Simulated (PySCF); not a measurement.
Molfile (atoms numbered from 1):
```
C4H8O
     RDKit          3D

 13 12  0  0  0  0  0  0  0  0999 V2000
    1.3217   -0.4559    0.0466 C   0  0  0  0  0  0  0  0  0  0  0  0
    0.0122    0.1915   -0.4048 C   0  0  0  0  0  0  0  0  0  0  0  0
   -1.1741   -0.7383   -0.1405 C   0  0  0  0  0  0  0  0  0  0  0  0
   -0.2004    1.4687    0.3626 C   0  0  0  0  0  0  0  0  0  0  0  0
   -0.3422    2.5579   -0.1154 O   0  0  0  0  0  0  0  0  0  0  0  0
    1.4814   -1.3866   -0.4926 H   0  0  0  0  0  0  0  0  0  0  0  0
    1.2900   -0.6766    1.1117 H   0  0  0  0  0  0  0  0  0  0  0  0
    2.1635    0.2047   -0.1471 H   0  0  0  0  0  0  0  0  0  0  0  0
    0.0639    0.4281   -1.4717 H   0  0  0  0  0  0  0  0  0  0  0  0
   -1.0399   -1.6727   -0.6801 H   0  0  0  0  0  0  0  0  0  0  0  0
   -2.1025   -0.2780   -0.4698 H   0  0  0  0  0  0  0  0  0  0  0  0
   -1.2543   -0.9609    0.9216 H   0  0  0  0  0  0  0  0  0  0  0  0
   -0.2236    1.3186    1.4617 H   0  0  0  0  0  0  0  0  0  0  0  0
  1  2  1  0
  2  3  1  0
  2  4  1  0
  4  5  2  0
  1  6  1  0
  1  7  1  0
  1  8  1  0
  2  9  1  0
  3 10  1  0
  3 11  1  0
  3 12  1  0
  4 13  1  0
M  END
```

- spin–spin couplings from B3LYP/pcJ-1 (without the spin–dipole term)
- geometry: GFN2-xTB
- NMR shieldings at PBE0/pcSseg-1/GIAO
- code: PySCF 2.14.0 with density-fitted response routines
- no relativistic terms, fast rotation and ring inversion assumed for equivalent nuclei, gas phase, one conformer

Task: Predict the 2D correlation tables (HSQC, COSY, HMBC).

Result: 

HSQC (one-bond C–H):
```tsv
δH	δC	1J(C,H) (Hz)
9.61 (H13)	209.8 (C4)	169
2.11 (H9)	44.9 (C2)	141
1.09 (H6/H7/H8/H10/H11/H12)	18.1 (C1/C3)	134
```

COSY cross peaks (|J| ≥ 2 Hz):
```tsv
δH	δH	abs. J (Hz)	bonds
9.61 (H13)	2.11 (H9)	6.1	3
2.11 (H9)	1.09 (H6/H7/H8/H10/H11/H12)	7.1	3
```

HMBC (two and three bonds, |J| ≥ 2.5 Hz):
```tsv
δH	δC [abs. J in Hz]
9.61 (H13)	44.9 (C2) [25.6]
2.11 (H9)	209.8 (C4) [5.0]
1.09 (H6/H7/H8/H10/H11/H12)	209.8 (C4) [6.1], 44.9 (C2) [3.3], 18.1 (C1/C3) [6.1]
```

Shifts are taken against calculated references (same method and geometry level): 1H (31.72 ppm), 13C (186.93 ppm) vs TMS.

Short H···H contacts in this conformer between protons four or more bonds apart (candidates for NOE cross peaks, intensity ∝ r⁻⁶): H7···H13 2.53 Å.

Unscaled 3J(H,H) at this level run about 10 % above measured values. Shifts are as computed. Against solution values, carbons near 30 ppm lie about +3 ppm off and those near 130 ppm about +5 ppm. Of 1211 compounds with measured shifts, 218 miss one by over three times the rms of a fit or turn the order of signals round; such compounds aren't used in these exercises. Couplings across =CH–CH2 type bonds come from one rotamer and its mirror image, and can be 1–2 Hz further off. Only one conformer was computed, so three-bond couplings in flexible chains and rings are approximate.

Wall time of the runs with 13 atoms in the input: PBE0/pcSseg-1 NMR shielding, 13 s; B3LYP/pcJ-1 indirect spin-spin coupling, 34 s. They ran on one thread (processor not recorded). The times give a sense of scale, and aren't a controlled comparison.
